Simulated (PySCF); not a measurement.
Lewis adducts of Al(Cl)3. Isolated molecules, 0 K electronic values unless said otherwise. One relaxed conformer stands for each flexible species; it need not be the lowest. Strings in code marks are SMILES.

Calculation: PySCF with TPSSh-D3(BJ)/def2-TZVP // PBE0-D3(BJ)/def2-SVP. All candidates: neutral, multiplicity 1. Excitations are Tamm–Dancoff values on a coarser integration grid. The basis has no diffuse functions, so Rydberg states are missing or too high.

```yaml
HOMO: -7.44 eV
S1 excitation (TDA): 5.06 eV
T1 excitation (TDA): 5.03 eV
```

Q: Name which member has these values.
(A) [Al(Cl)3(CH3CN)]
(B) [Al(Cl)3(pyridine)]
(C) `COC`
(D) `[Cl][Al]([Cl])[Cl]`

A: A, [Al(Cl)3(CH3CN)]. The others give [Al(Cl)3(pyridine)]: -7.50 eV, 4.18 eV, 4.17 eV; `COC`: -6.58 eV, 7.20 eV, 6.97 eV; `[Cl][Al]([Cl])[Cl]`: -8.64 eV, 6.48 eV, 6.22 eV
